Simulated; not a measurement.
The same path of C$_{3}$H$_{5}$ClS (10 atoms, charge 0, multiplicity 1) was run twice with different band settings. The coordinate that changes most is the dihedral C1–C2–C4–H10.

Level of theory: RKS PBE-D4/def2-SVP.

Relaxed end points:

```xyz
10
Properties=species:S:1:pos:R:3
C -1.027 -0.332 0.429
C 0.356 -0.048 -0.072
S 1.726 -0.884 0.712
C 0.667 0.720 -1.143
Cl -0.520 1.452 -2.182
H -1.126 -0.037 1.495
H -1.249 -1.418 0.374
H -1.783 0.222 -0.160
H 1.335 -0.644 1.998
H 1.705 0.919 -1.448
```

```xyz
10
Properties=species:S:1:pos:R:3
C -0.993 -0.343 0.530
C 0.318 0.053 -0.089
S 1.828 -0.436 0.709
C 0.377 0.769 -1.236
Cl 1.879 1.236 -1.969
H -1.091 0.069 1.557
H -1.083 -1.448 0.606
H -1.844 0.030 -0.073
H 1.217 -1.080 1.742
H -0.523 1.099 -1.774
```

Common settings: spring 5.0 eV/Å²; optimiser quadratic models (default); start path through a guess of the saddle point; force threshold 0.05 eV/Å; iteration limit 60; end points relaxed.

| run | movable images | climbing image |
| --- | --- | --- |
| 1 | 5 | yes |
| 2 | 6 | no |

Q: What does each run give, and how far can it be trusted?

A: Run 1: not converged after 60 iterations, highest image 3.334 eV above the first end. The band didn't meet its force threshold, so its energies are provisional: the largest band force was still 1.71 eV/Å, and over the last iterations the top moved between 3.33 and 3.81 eV.
Run 2: converged after 13 iterations, highest image 2.620 eV above the first end. Neighbouring images differ by up to 1.4 eV, so the band resolves the path poorly. No image climbed, so the highest image needn't sit at the top of the path.

Timing: 4 timed runs behind this (inputs of 10 atoms; 1 unconverged or failed) lasted 16 s to 8.5 min of wall time each, on 2 threads of Arm Neoverse V2. For example: PBE-D4/def2-SVP relaxation (2 runs), 16 to 25 s each; PBE-D4/def2-SVP path search, 2.7 min. Launch command: `dft run input.yaml --threads 2 --pin off --max-ram 3072MiB --backend cpu --events-out ev --progress --plain --runs-dir out`. Each time covers all that its run computed. The hosts were shared with other jobs. The program was a development build.
